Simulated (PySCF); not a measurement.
Rock-salt LiF: correlation energy from several methods in one and the same small orbital space (PySCF; 2 atoms at the zone centre, 8 electrons in 58 orbitals, empty ones MP2 natural orbitals of a TZ basis, lattice constant set to 4.22751 Å). Its volume lies 16 % above that of the crystal's usual cell. It tests the methods against each other and lies far from the crystal's limit.

CCSDT(Q) gives -3.4536 eV per atom.

Q: What share of it do MP2, CCSD, CCSD(T), CCSDT recover?

A: MP2 93.1 %; CCSD 98.2 %; CCSD(T) 99.8 %; CCSDT 99.9 %.

```
method    E_corr (eV per atom)  share of CCSDT(Q) (%)  difference (meV)
--------  --------------------  ---------------------  ----------------
MP2                    -3.2153                   93.1               238
CCSD                   -3.3904                   98.2                63
CCSD(T)                -3.4471                   99.8                 6
CCSDT                  -3.4507                   99.9                 3
CCSDT(Q)               -3.4536                  100.0                 0
```

MP2, (T) and (Q) use filled levels shifted down by the Madelung term, which in so small a cell is a large part of the gap. MP2 and CCSD(T) hang on this shift: with unshifted levels CCSD(T) gives -3.4636 eV per atom, below CCSDT(Q). CCSDT(Q) itself hardly moves and stays at -3.4536 eV per atom.

CCSDT(Q) is the highest level reached here, not an exact value.
